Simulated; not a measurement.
Chalcopyrite CdSnP2 was calculated with PBE-D4 (PAW).

Numerical settings: plane-wave cutoff 520 eV, 8×8×8 k mesh, Fermi–Dirac smearing 0.01 eV, scalar-relativistic PAW data made under PBE.

Shape and atoms are relaxed at each volume.

Pressure at four volumes; x = ln(V/25.216 Å³). One pressure is withheld.

```tsv
V (Å³/atom)	x	P (GPa)
24.208	-0.0408	?
24.712	-0.0202	1.33
25.216	0.0000	-0.02
26.225	0.0392	-2.29
```

Pass a parabola P(x) through the three rows shown, estimate the bulk modulus and its pressure derivative near zero pressure, and predict the withheld pressure.

Slopes between the rows: (-0.02 − (1.33))/(0.0000 − (-0.0202)) = -66.83 and (-2.29 − (-0.02))/(0.0392 − (0.0000)) = -57.91 GPa. Their difference over the span 0.0594 is c = 8.92/0.0594 = 150.2 GPa, so P(x) = 1.33 + (-66.83)(x − (-0.0202)) + 150.2 (x − (-0.0202))(x − (0.0000)). At the middle row B = −dP/dx = −[-66.83 + 150.2 × 0.0202] = 63.8 GPa, and B′ = dB/dP = 2c/B = 4.7. At x = -0.0408 the parabola gives 2.83 GPa; the run gives 2.84 GPa. The Birch–Murnaghan fit to the energies at all volumes has B0 = 63.6 GPa and B′ = 4.7.

Note: the relaxation could not lower the start's symmetry, so the cell can be a saddle point above a distorted one; the bulk modulus comes from volumes at which shape and atoms were relaxed.

Spin–orbit coupling is not included.
